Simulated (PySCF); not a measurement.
PySCF input for disilane cation (H₆Si₂), SMILES [SiH3][SiH3] (connectivity only; charge and spin as stated), charge +1, multiplicity 2, M06-2X/def2-TZVPD. The structure is a stationary point at PBE0-D3(BJ)/def2-TZVP. The multiplicity is an assumed one; other spin states were not compared.

```python
import numpy as np
from pyscf import gto, scf, dft, lo
from pyscf.data import radii
from pyscf.prop.polarizability import uks as pol

mol = gto.M(
    atom='''
    Si    0.00000000    0.00000000   -1.34805580
    Si   -0.00000000   -0.00000000    1.34805580
    H    -1.27465931   -0.71643525   -1.54773305
    H     1.25778078   -0.74566971   -1.54773304
    H     0.01687852    1.46210497   -1.54773304
    H    -1.27465930    0.71643525    1.54773304
    H     1.25778079    0.74566971    1.54773304
    H     0.01687852   -1.46210497    1.54773304
    ''',
    basis='def2-TZVPD',
    charge=1,
    spin=1,
    max_memory=1600,
    verbose=4,
)
mf = dft.UKS(mol, xc='m06-2x').density_fit(auxbasis='def2-universal-jkfit')
mf.grids.level = 4
mf.conv_tol = 1e-10
mf.max_cycle = 100
mf.kernel()
fine, coarse = mf.grids, dft.Grids(mol).set(level=1).build(with_non0tab=True)
for _ in range(3):  # follow internal instabilities
    mf.grids = coarse
    mo, _, stable, _ = mf.stability(return_status=True, nroots=4)
    mf.grids = fine
    if stable:
        break
    mf.kernel(mf.make_rdm1(mo, mf.mo_occ))
mf.analyze()

# [left out here: the lines that compute and print the populations, bond orders and multipoles]
```

Output:

```
PySCF version 2.14.0

[INPUT] verbose = 4
[INPUT] num. atoms = 8
[INPUT] num. electrons = 33
[INPUT] charge = 1
[INPUT] spin (= nelec alpha-beta = 2S) = 1
[INPUT] symmetry False subgroup None
[INPUT] Mole.unit = angstrom
[INPUT] Symbol           X                Y                Z      unit          X                Y                Z       unit  Magmom
[INPUT]  1 Si     0.000000000000   0.000000000000  -1.348055800000 AA    0.000000000000   0.000000000000  -2.547456262631 Bohr   0.0
[INPUT]  2 Si     0.000000000000   0.000000000000   1.348055800000 AA    0.000000000000   0.000000000000   2.547456262631 Bohr   0.0
[INPUT]  3 H     -1.274659310000  -0.716435250000  -1.547733050000 AA   -2.408756998027  -1.353866408484  -2.924791578438 Bohr   0.0
[INPUT]  4 H      1.257780780000  -0.745669710000  -1.547733040000 AA    2.376861198942  -1.409111531284  -2.924791559541 Bohr   0.0
[INPUT]  5 H      0.016878520000   1.462104970000  -1.547733040000 AA    0.031895780188   2.762977958665  -2.924791559541 Bohr   0.0
[INPUT]  6 H     -1.274659300000   0.716435250000   1.547733040000 AA   -2.408756979130   1.353866408484   2.924791559541 Bohr   0.0
[INPUT]  7 H      1.257780790000   0.745669710000   1.547733040000 AA    2.376861217839   1.409111531284   2.924791559541 Bohr   0.0
[INPUT]  8 H      0.016878520000  -1.462104970000   1.547733040000 AA    0.031895780188  -2.762977958665   2.924791559541 Bohr   0.0

nuclear repulsion = 84.8465102759482
number of shells = 60
number of NR pGTOs = 204
number of NR cGTOs = 140
basis = def2-TZVPD
ecp = {}


[settings echo left out]
init E= -582.095631047315
  alpha nocc = 17  HOMO = -0.236308882389439  LUMO = -0.0265144686351153
  beta  nocc = 16  HOMO = -0.381430316793326  LUMO = -0.236308882389443

WARN: HOMO -0.236308882389439 >= LUMO -0.236308882389443

cycle= 1 E= -582.139894267318  delta_E= -0.0443  |g|= 0.215  |ddm|= 1.31
  alpha nocc = 17  HOMO = -0.580133331062449  LUMO = -0.213721889418172
[...]
spin_pop of  1 Si 3dz^2     0.00935
spin_pop of  1 Si 3dxz      0.00001
spin_pop of  1 Si 3dx2-y2   -0.00035
spin_pop of  1 Si 4dxy     -0.00004
spin_pop of  1 Si 4dyz      0.00001
spin_pop of  1 Si 4dz^2    -0.00023
spin_pop of  1 Si 4dxz      0.00001
spin_pop of  1 Si 4dx2-y2   -0.00004
spin_pop of  1 Si 5dxy     -0.00001
spin_pop of  1 Si 5dyz      0.00006
spin_pop of  1 Si 5dz^2     0.00002
spin_pop of  1 Si 5dxz      0.00006
spin_pop of  1 Si 5dx2-y2   -0.00001
spin_pop of  1 Si 4f-3      0.00026
spin_pop of  1 Si 4f-2     -0.00000
spin_pop of  1 Si 4f-1      0.00001
spin_pop of  1 Si 4f+0      0.00071
spin_pop of  1 Si 4f+1      0.00001
spin_pop of  1 Si 4f+2     -0.00000
spin_pop of  1 Si 4f+3      0.00000
spin_pop of  2 H 1s        0.00132
spin_pop of  2 H 2s        0.00020
spin_pop of  2 H 3s        0.00015
spin_pop of  2 H 2px      -0.00000
spin_pop of  2 H 2py       0.00001
spin_pop of  2 H 2pz       0.00012
spin_pop of  2 H 3px       0.00016
spin_pop of  2 H 3py       0.00009
spin_pop of  2 H 3pz       0.00036
spin_pop of  3 H 1s        0.00132
spin_pop of  3 H 2s        0.00020
spin_pop of  3 H 3s        0.00015
spin_pop of  3 H 2px      -0.00000
spin_pop of  3 H 2py       0.00001
spin_pop of  3 H 2pz       0.00012
spin_pop of  3 H 3px       0.00016
spin_pop of  3 H 3py       0.00009
spin_pop of  3 H 3pz       0.00036
spin_pop of  4 H 1s        0.00132
spin_pop of  4 H 2s        0.00020
spin_pop of  4 H 3s        0.00015
spin_pop of  4 H 2px       0.00002
spin_pop of  4 H 2py      -0.00001
spin_pop of  4 H 2pz       0.00012
spin_pop of  4 H 3px       0.00006
spin_pop of  4 H 3py       0.00020
spin_pop of  4 H 3pz       0.00036
spin_pop of  5 H 1s        0.00132
spin_pop of  5 H 2s        0.00020
spin_pop of  5 H 3s        0.00015
spin_pop of  5 H 2px      -0.00000
spin_pop of  5 H 2py       0.00001
spin_pop of  5 H 2pz       0.00012
spin_pop of  5 H 3px       0.00016
spin_pop of  5 H 3py       0.00009
spin_pop of  5 H 3pz       0.00036
spin_pop of  6 H 1s        0.00132
spin_pop of  6 H 2s        0.00020
spin_pop of  6 H 3s        0.00015
spin_pop of  6 H 2px      -0.00000
spin_pop of  6 H 2py       0.00001
spin_pop of  6 H 2pz       0.00012
spin_pop of  6 H 3px       0.00016
spin_pop of  6 H 3py       0.00009
spin_pop of  6 H 3pz       0.00036
spin_pop of  7 H 1s        0.00132
spin_pop of  7 H 2s        0.00020
spin_pop of  7 H 3s        0.00015
spin_pop of  7 H 2px       0.00002
spin_pop of  7 H 2py      -0.00001
spin_pop of  7 H 2pz       0.00012
spin_pop of  7 H 3px       0.00006
spin_pop of  7 H 3py       0.00020
spin_pop of  7 H 3pz       0.00036
 ** Mulliken Spin Density (per atom)  **
spin density of  0 Si =      0.49278
spin density of  1 Si =      0.49278
spin density of  2 H =      0.00241
spin density of  3 H =      0.00241
spin density of  4 H =      0.00241
spin density of  5 H =      0.00241
spin density of  6 H =      0.00241
spin density of  7 H =      0.00241
 ** Mulliken pop alpha/beta on meta-lowdin orthogonal AOs **
 ** Mulliken pop       alpha | beta **
pop of  0 Si 1s        0.99999 | 0.99999
pop of  0 Si 2s        0.99985 | 0.99983
pop of  0 Si 3s        0.59027 | 0.56510
pop of  0 Si 4s        0.00298 | 0.00260
pop of  0 Si 5s        0.00021 | 0.00010
pop of  0 Si 6s        0.00007 | 0.00005
pop of  0 Si 2px       0.99997 | 0.99997
pop of  0 Si 2py       0.99997 | 0.99997
pop of  0 Si 2pz       0.99996 | 0.99992
pop of  0 Si 3px       0.44643 | 0.43488
pop of  0 Si 3py       0.44643 | 0.43488
pop of  0 Si 3pz       0.44986 | 0.01963
pop of  0 Si 4px       0.00721 | 0.00653
pop of  0 Si 4py       0.00721 | 0.00653
pop of  0 Si 4pz       0.00368 | 0.00094
pop of  0 Si 5px       0.00014 | 0.00015
pop of  0 Si 5py       0.00014 | 0.00015
pop of  0 Si 5pz       0.00017 | 0.00005
pop of  0 Si 6px       0.00001 | 0.00001
pop of  0 Si 6py       0.00001 | 0.00001
pop of  0 Si 6pz       0.00001 | 0.00000
pop of  0 Si 3dxy      0.00463 | 0.00498
pop of  0 Si 3dyz      0.00004 | 0.00003
pop of  0 Si 3dz^2     0.01025 | 0.00090
pop of  0 Si 3dxz      0.00004 | 0.00003
pop of  0 Si 3dx2-y2    0.00463 | 0.00498
pop of  0 Si 4dxy      0.00105 | 0.00109
pop of  0 Si 4dyz      0.00070 | 0.00069
pop of  0 Si 4dz^2     0.00054 | 0.00077
pop of  0 Si 4dxz      0.00070 | 0.00069
pop of  0 Si 4dx2-y2    0.00105 | 0.00109
pop of  0 Si 5dxy      0.00004 | 0.00005
pop of  0 Si 5dyz      0.00030 | 0.00024
pop of  0 Si 5dz^2     0.00003 | 0.00002
pop of  0 Si 5dxz      0.00030 | 0.00024
pop of  0 Si 5dx2-y2    0.00004 | 0.00005
pop of  0 Si 4f-3      0.00078 | 0.00052
pop of  0 Si 4f-2      0.00001 | 0.00002
pop of  0 Si 4f-1      0.00001 | 0.00000
pop of  0 Si 4f+0      0.00085 | 0.00014
pop of  0 Si 4f+1      0.00001 | 0.00000
pop of  0 Si 4f+2      0.00001 | 0.00002
pop of  0 Si 4f+3      0.00000 | 0.00000
pop of  1 Si 1s        0.99999 | 0.99999
pop of  1 Si 2s        0.99985 | 0.99983
pop of  1 Si 3s        0.59027 | 0.56510
pop of  1 Si 4s        0.00298 | 0.00260
pop of  1 Si 5s        0.00021 | 0.00010
pop of  1 Si 6s        0.00007 | 0.00005
pop of  1 Si 2px       0.99997 | 0.99997
pop of  1 Si 2py       0.99997 | 0.99997
pop of  1 Si 2pz       0.99996 | 0.99992
pop of  1 Si 3px       0.44643 | 0.43488
pop of  1 Si 3py       0.44643 | 0.43488
pop of  1 Si 3pz       0.44986 | 0.01963
pop of  1 Si 4px       0.00721 | 0.00653
pop of  1 Si 4py       0.00721 | 0.00653
pop of  1 Si 4pz       0.00368 | 0.00094
pop of  1 Si 5px       0.00014 | 0.00015
pop of  1 Si 5py       0.00014 | 0.00015
pop of  1 Si 5pz       0.00017 | 0.00005
pop of  1 Si 6px       0.00001 | 0.00001
pop of  1 Si 6py       0.00001 | 0.00001
pop of  1 Si 6pz       0.00001 | 0.00000
pop of  1 Si 3dxy      0.00463 | 0.00498
pop of  1 Si 3dyz      0.00004 | 0.00003
pop of  1 Si 3dz^2     0.01025 | 0.00090
pop of  1 Si 3dxz      0.00004 | 0.00003
pop of  1 Si 3dx2-y2    0.00463 | 0.00498
pop of  1 Si 4dxy      0.00105 | 0.00109
pop of  1 Si 4dyz      0.00070 | 0.00069
pop of  1 Si 4dz^2     0.00054 | 0.00077
pop of  1 Si 4dxz      0.00070 | 0.00069
pop of  1 Si 4dx2-y2    0.00105 | 0.00109
pop of  1 Si 5dxy      0.00004 | 0.00005
pop of  1 Si 5dyz      0.00030 | 0.00024
pop of  1 Si 5dz^2     0.00003 | 0.00002
pop of  1 Si 5dxz      0.00030 | 0.00024
pop of  1 Si 5dx2-y2    0.00004 | 0.00005
pop of  1 Si 4f-3      0.00078 | 0.00052
pop of  1 Si 4f-2      0.00001 | 0.00002
pop of  1 Si 4f-1      0.00001 | 0.00000
pop of  1 Si 4f+0      0.00085 | 0.00014
pop of  1 Si 4f+1      0.00001 | 0.00000
pop of  1 Si 4f+2      0.00001 | 0.00002
pop of  1 Si 4f+3      0.00000 | 0.00000
pop of  2 H 1s        0.49761 | 0.49629
pop of  2 H 2s        0.00321 | 0.00301
pop of  2 H 3s        0.00030 | 0.00016
pop of  2 H 2px       0.00227 | 0.00227
pop of  2 H 2py       0.00115 | 0.00114
pop of  2 H 2pz       0.00029 | 0.00017
pop of  2 H 3px       0.00044 | 0.00027
pop of  2 H 3py       0.00070 | 0.00061
pop of  2 H 3pz       0.00048 | 0.00012
pop of  3 H 1s        0.49761 | 0.49629
pop of  3 H 2s        0.00321 | 0.00301
pop of  3 H 3s        0.00030 | 0.00016
pop of  3 H 2px       0.00223 | 0.00223
pop of  3 H 2py       0.00120 | 0.00118
pop of  3 H 2pz       0.00029 | 0.00017
pop of  3 H 3px       0.00045 | 0.00029
pop of  3 H 3py       0.00069 | 0.00060
pop of  3 H 3pz       0.00048 | 0.00012
pop of  4 H 1s        0.49761 | 0.49629
pop of  4 H 2s        0.00321 | 0.00301
pop of  4 H 3s        0.00030 | 0.00016
pop of  4 H 2px       0.00064 | 0.00062
pop of  4 H 2py       0.00278 | 0.00280
pop of  4 H 2pz       0.00029 | 0.00017
pop of  4 H 3px       0.00082 | 0.00077
pop of  4 H 3py       0.00031 | 0.00012
pop of  4 H 3pz       0.00048 | 0.00012
pop of  5 H 1s        0.49761 | 0.49629
pop of  5 H 2s        0.00321 | 0.00301
pop of  5 H 3s        0.00030 | 0.00016
pop of  5 H 2px       0.00227 | 0.00227
pop of  5 H 2py       0.00115 | 0.00114
pop of  5 H 2pz       0.00029 | 0.00017
pop of  5 H 3px       0.00044 | 0.00027
pop of  5 H 3py       0.00070 | 0.00061
pop of  5 H 3pz       0.00048 | 0.00012
pop of  6 H 1s        0.49761 | 0.49629
pop of  6 H 2s        0.00321 | 0.00301
pop of  6 H 3s        0.00030 | 0.00016
pop of  6 H 2px       0.00223 | 0.00223
pop of  6 H 2py       0.00120 | 0.00118
pop of  6 H 2pz       0.00029 | 0.00017
pop of  6 H 3px       0.00045 | 0.00029
pop of  6 H 3py       0.00069 | 0.00060
pop of  6 H 3pz       0.00048 | 0.00012
pop of  7 H 1s        0.49761 | 0.49629
pop of  7 H 2s        0.00321 | 0.00301
pop of  7 H 3s        0.00030 | 0.00016
pop of  7 H 2px       0.00064 | 0.00062
pop of  7 H 2py       0.00278 | 0.00280
pop of  7 H 2pz       0.00029 | 0.00017
pop of  7 H 3px       0.00082 | 0.00077
pop of  7 H 3py       0.00031 | 0.00012
pop of  7 H 3pz       0.00048 | 0.00012
In total            17.00000 | 16.00000
 [note: PySCF takes these on meta-Lowdin orbitals]
 ** Mulliken atomic charges   ( Nelec_alpha | Nelec_beta ) **
charge of  0Si =      0.53152  (     6.98063      6.48785 )
charge of  1Si =      0.53152  (     6.98063      6.48785 )
charge of  2H =     -0.01051  (     0.50646      0.50405 )
charge of  3H =     -0.01051  (     0.50646      0.50405 )
charge of  4H =     -0.01051  (     0.50646      0.50405 )
charge of  5H =     -0.01051  (     0.50646      0.50405 )
charge of  6H =     -0.01051  (     0.50646      0.50405 )
charge of  7H =     -0.01051  (     0.50646      0.50405 )

WARN: System has nonzero charge 1; the dipole moment is origin-dependent.
Location of origin: [0. 0. 0.]

Dipole moment(X, Y, Z, Debye): -0.00000,  0.00000,  0.00000
Mulliken charges [0.2137 0.2137 0.0954 0.0954 0.0954 0.0954 0.0954 0.0954] spin [0.4341 0.4341 0.022  0.022  0.022  0.022  0.022  0.022 ]
lowdin charges [ 0.7215  0.7215 -0.0738 -0.0738 -0.0738 -0.0738 -0.0738 -0.0738] spin [0.4046 0.4046 0.0318 0.0318 0.0318 0.0318 0.0318 0.0318]
meta_lowdin charges [ 0.5315  0.5315 -0.0105 -0.0105 -0.0105 -0.0105 -0.0105 -0.0105] spin [0.4928 0.4928 0.0024 0.0024 0.0024 0.0024 0.0024 0.0024]
bond order Si1-Si2: Mayer 0.593, Wiberg (Lowdin) 0.676
bond order Si1-H3: Mayer 0.921, Wiberg (Lowdin) 0.966
bond order Si1-H4: Mayer 0.921, Wiberg (Lowdin) 0.966
bond order H3-H4: Mayer 0.011, Wiberg (Lowdin) 0.115
bond order Si1-H5: Mayer 0.921, Wiberg (Lowdin) 0.966
bond order H3-H5: Mayer 0.011, Wiberg (Lowdin) 0.115
bond order H4-H5: Mayer 0.011, Wiberg (Lowdin) 0.115
bond order Si2-H6: Mayer 0.921, Wiberg (Lowdin) 0.966
bond order Si2-H7: Mayer 0.921, Wiberg (Lowdin) 0.966
bond order H6-H7: Mayer 0.011, Wiberg (Lowdin) 0.115
bond order Si2-H8: Mayer 0.921, Wiberg (Lowdin) 0.966
bond order H6-H8: Mayer 0.011, Wiberg (Lowdin) 0.115
bond order H7-H8: Mayer 0.011, Wiberg (Lowdin) 0.115
dipole / D [-0.  0.  0.] traceless quadrupole (Buckingham) / D A [[-6.57630e+00  0.00000e+00 -0.00000e+00]
 [ 0.00000e+00 -6.57620e+00 -2.00000e-04]
 [-0.00000e+00 -2.00000e-04  1.31525e+01]]
ESP charges [0.4767 0.4767 0.0078 0.0078 0.0076 0.0078 0.0078 0.0076]
Isotropic polarizability 55.0691784766
Polarizability anisotropy 22.8857145332
```

The calculation finished and met its thresholds.

Cost: roughly 110 core-seconds.
